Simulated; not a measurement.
Job for the program: U-PBE/cc-pV(T+d)Z on SH, 2S+1 = 2, a point of a bond scan (R = 2.358 Å). Files ending in .json are basis or fitting sets from the Basis Set Exchange.

Input:
```yaml
crystal:
  periodic: [false, false, false]
  atoms:
    - {symbol: S, position_ang: [-0.00000000, -0.00000000, -0.07925626]}
    - {symbol: H, position_ang: [0.00000000, 0.00000000, 2.27861758]}
basis:
  gaussian:
    orbitals: cc-pV_T+d_Z.json
hamiltonian:
  xc: {name: PBE}
magnetization: {spin_polarized: true, initial_magnetization: 1}
```

The head of its log:

```
WARN dft: RAYON_NUM_THREADS=2 ignored (pool sized by the plan → 2); use --threads N
Functional definition: PBE
integrals: 0.01 GiB planned
356 factors; their error is unknown
mean field: 0.12 GiB planned
mean field evaluation 1: about -10842.4239 eV, gradient 7.5e0 eV
mean field evaluation 2: about -10837.8795 eV, gradient 2.1e1 eV
```

Give the final energy of this run.

-398.4721 hartree. Its determinant has ⟨S²⟩ = 1.09, a mixture of spin states.
